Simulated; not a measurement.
Job for the program: R-r2SCAN/def2-TZVPPD on CH4 (SMILES C) with ghost functions, monomers drawn apart or pushed together. Files ending in .json are basis or fitting sets from the Basis Set Exchange.

Input:
```yaml
crystal:
  periodic: [false, false, false]
  atoms:
    - {symbol: C, position_ang: [-0.00797226, -0.05672570, 0.16889335]}
    - {symbol: H, position_ang: [-0.85349760, 0.21771153, 0.79809041]}
    - {symbol: H, position_ang: [-0.21597898, 0.22549257, -0.86207773]}
    - {symbol: H, position_ang: [0.88816304, 0.45909676, 0.51155769]}
    - {symbol: H, position_ang: [0.15033183, -1.13339962, 0.22228686]}
basis:
  gaussian:
    orbitals: def2-TZVPPD.json
    ghost_atoms:
      - {symbol: S, position_ang: [0.48575494, -0.08866957, 4.55349934]}
      - {symbol: H, position_ang: [0.42300878, 1.01950066, 3.79888101]}
      - {symbol: H, position_ang: [0.50479103, -0.88685918, 3.47483364]}
hamiltonian:
  xc: {name: r2SCAN}
scf: {lower_state_search: off}
```

The head of its log:

```
WARN dft: RAYON_NUM_THREADS=1 ignored (pool sized by the plan → 1); use --threads N
Functional definition: r2SCAN
these checks for a lower state are left out or cut short: stability, starts, cluster_reference, orbital_swaps, neighbouring_geometries, increment
integrals: 0.07 GiB planned
829 factors; their error is unknown
mean field: 0.62 GiB planned
mean field evaluation 1: about -1096.0197 eV, gradient 5.2e1 eV
mean field evaluation 2: about -1093.0897 eV, gradient 5.8e1 eV
```

What total energy does the run end on?

-40.5009 hartree.
